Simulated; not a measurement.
# HGe–PH₂⁺, doublet in cc-pVTZ: errors against UCCSDT(Q)

Geometry: that of the HGe–PH2, singlet, kept fixed.

```yaml
atoms:
  - { symbol: Ge, position_ang: [-0.0223, -0.0320, 0.7184] }
  - { symbol: P, position_ang: [0.0985, 0.0269, -1.5802] }
  - { symbol: H, position_ang: [0.0318, 1.5606, 0.7372] }
  - { symbol: H, position_ang: [-0.8133, 1.0286, -1.9817] }
  - { symbol: H, position_ang: [-0.6412, -1.1122, -1.9714] }
```

Basis cc-pVTZ. Correlated methods freeze the noble-gas cores and the filled d shells of p-block atoms, which leaves 11 electrons in 100 orbitals. R marks a restricted (for open shells ROHF) determinant, U an unrestricted one. Active spaces: valence = (11e, 11o) chosen from the atoms' valence shells. No spin–orbit coupling is included, and no scalar relativity.

Full CI isn't at hand for all of this; UCCSDT(Q) serves as the reference, and is uncertain by about the last step of the cluster series. The frozen core follows each run's orbitals, which can shift R against U totals by a few meV for light atoms and by up to 0.1 eV past Ca.

Unrestricted rows (U) aren't spin-pure: their determinants' ⟨S²⟩ exceeds S(S+1) by up to 0.21, so they mix in states of higher spin.

- UHF ⟨S²⟩: 0.956
- T1 diagnostic (RCCSD): 0.0460
- largest doubles amplitude (RCCSD): 0.070
- T1 diagnostic (UCCSD): 0.0501

```csv
level,E − E(RHF) (eV)
UHF,-0.3632
UMP2,-6.1879
UCCSD,-7.4199
UCCSD(T),-7.7215
```

Question: Estimate how far UCCSDT(Q) in cc-pVTZ lies from UCCSD(T). The table doesn't fix it; the size of (T) and the diagnostics are the guide.

Answer: UCCSDT(Q) in cc-pVTZ lies 78 meV below UCCSD(T), which is 26 % of the (T) step (-302 meV). T1 is raised, the determinant isn't spin-pure, and the rest is a large part of (T). The miss exceeds 1 kcal/mol.

The other levels:

```
 level  E − E(UCCSDT(Q)) (meV)  share of correlation (%)  wall time
UCCSDT                      20                     99.74          –
```

The correlation energy at UCCSDT(Q), counted from RHF, is -7.799 eV. That run took 46 s on 2 threads of AMD EPYC 7R13 with a shared H100 80 GB, shared host.

Run but not shown, since their state or frozen core can't be matched to the reference's or they repeat it: RHF, RMP2, RCCSD, RCCSD(T), BCCD(T), RCCSDT, RCCSDT(Q), CASSCF (valence space), NEVPT2 (valence space).

Times hold each run's SCF and search for its determinant on a shared host, so for small cases they say little of a method's own cost.

Natural occupations of CASSCF (valence space) about the gap: 1.976 1.970 1.963 1.912 1.009 0.071 0.035 0.027 0.025 0.023; effectively unpaired electrons, Σ n²(2−n)², 1.07.
